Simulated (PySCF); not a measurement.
An unknown is described by computed data only.

Elements present: C, H and O. Monoisotopic mass: 72.0575 u.

| Property | Result |
| --- | --- |
| Rotational structure | rotational constants A, B, C: 16.643, 2.818, 2.485 GHz [PBE0-D3(BJ)/def2-SVP] |
| 1H NMR | chemical shifts (computed TMS as zero) by class: 6.85 (1 H), 4.01 (1 H), 3.99 (1 H), 3.57 (2 H), 1.31 (3 H) ppm [GIAO B3LYP/pcSseg-2] |
| Couplings | largest of the computed one-bond spin–spin couplings (means over like bonds): 13C–1H +190.0, 13C–1H +173.5, 13C–1H +166.1, 13C–1H +145.5 (×2), 13C–1H +133.6 (×3), 13C–13C +84.8, 13C–13C +43.1, 17O–13C +27.7 Hz [B3LYP/pcJ-1, spin–dipole term left out] |
| Dipole | 0.99 D [B3LYP/pcSseg-2] |
| 13C NMR | chemical shifts (computed TMS as zero) by class: 164.3 (1 C), 87.5 (1 C), 66.2 (1 C), 17.1 (1 C) ppm [GIAO B3LYP/pcSseg-2] |
| NMR, other nuclei | isotropic shieldings of nuclei other than C and H, by class: 176 (1 O) ppm [GIAO B3LYP/pcSseg-2] |
| XPS | C1s 289.8, C1s 290.9, C1s 292.0, C1s 292.4, O1s 538.9 eV [ΔSCF SCAN, pcX-2 on the ionised atom, pcseg-1 elsewhere, spin-free X2C] |

Electronic properties: PySCF, gas phase, density fitting. Levels stand in brackets. Geometry: PBE0-D3(BJ)/def2-SVP, one conformer, isolated molecule. NMR classes are plain means over equivalent atoms (diastereotopic ones count apart unless rotation or inversion swaps them), as if these changed places fast.

**Question.** Which formula fits the mass and the elements?

**Answer.** C4H8O (calculated 72.0575). No other formula that holds each of these elements comes within 0.0003 u with a fitting electron parity and a possible valence count.

**Question.** What is the compound? Reason from the data.

**Answer.** Numbering: `[CH2:1]=[CH:2][O:3][CH2:4][CH3:5]`. Its formula, C4H8O, gives 1 degree of unsaturation: 0 rings and 1 π bond in the structure found. 4 carbons fall into 4 classes; from least to most shielded: vinylic carbon bearing oxygen [C2] (164.3 ppm), terminal =CH2 carbon [C1] (87.5 ppm), sp3 carbon bound to oxygen [C4] (66.2 ppm), methyl carbon [C5] (17.1 ppm). Hydrogen classes from least to most shielded: 1 H on a vinylic carbon bearing oxygen, C2 (6.85 ppm), 1 H on a terminal =CH2 carbon, C1 (4.01 ppm), 1 H on a terminal =CH2 carbon, C1 (3.99 ppm), 2 H on an sp3 carbon bound to oxygen, C4 (3.57 ppm), 3 H on a methyl carbon, C5 (1.31 ppm). The other shieldings belong to: 176 ppm, ether oxygen [O3]. The couplings run between: +190.0 Hz, vinylic carbon bearing oxygen [C2] and its hydrogen; +173.5 Hz, terminal =CH2 carbon [C1] and its hydrogen; +166.1 Hz, terminal =CH2 carbon [C1] and its hydrogen; +145.5 Hz, sp3 carbon bound to oxygen [C4] and its hydrogen (with 1 like pair); +133.6 Hz, methyl carbon [C5] and its hydrogen (with 2 like pairs); +84.8 Hz, terminal =CH2 carbon [C1] and vinylic carbon bearing oxygen [C2]; +43.1 Hz, sp3 carbon bound to oxygen [C4] and methyl carbon [C5]; +27.7 Hz, ether oxygen [O3] and vinylic carbon bearing oxygen [C2]. The core levels belong to: C1s 289.8 eV, terminal =CH2 carbon [C1]; C1s 290.9 eV, methyl carbon [C5]; C1s 292.0 eV, vinylic carbon bearing oxygen [C2]; C1s 292.4 eV, sp3 carbon bound to oxygen [C4]; O1s 538.9 eV, ether oxygen [O3]. The hole state at 292.0 eV has ⟨S²⟩ = 0.85 against 0.75, so that value is less sure. The optimised geometry has point group Cs and is an asymmetric top. Structure: ethyl vinyl ether (`O(C=C)CC`). Computed isomers that give other values at the same levels: `CCC(C)=O` (core binding energies: C1s 290.7, C1s 291.0, C1s 291.1, C1s 293.3, O1s 537.6 eV); `OC1CCC1` (core binding energies: C1s 290.4 (×2), C1s 290.5, C1s 291.9, O1s 538.7 eV); `COC1CC1` (core binding energies: C1s 290.6 (×2), C1s 292.0, C1s 292.1, O1s 538.5 eV). The assignments are read from this structure; whether some other isomer fits the data as well wasn't checked.

The values belong to the conformer `[CH2:1]=[CH:2][O:3][CH2:4][CH3:5]`: C1–C2–O3–C4 0°, C2–O3–C4–C5 180°.

Time and hardware: 7 timed runs behind this (inputs of 13 atoms) needed 19 to 41 s of wall time each (median 29 s), on one thread of Arm Neoverse N1 (where recorded). Of these: B3LYP/pcJ-1 indirect spin-spin coupling, 20 s; B3LYP/pcSseg-2 NMR shielding, 29 s; PBE0-D3(BJ)/def2-SVP geometry optimisation, 30 s. Each time covers all that its run computed. Some hosts were shared, so the times are rough.
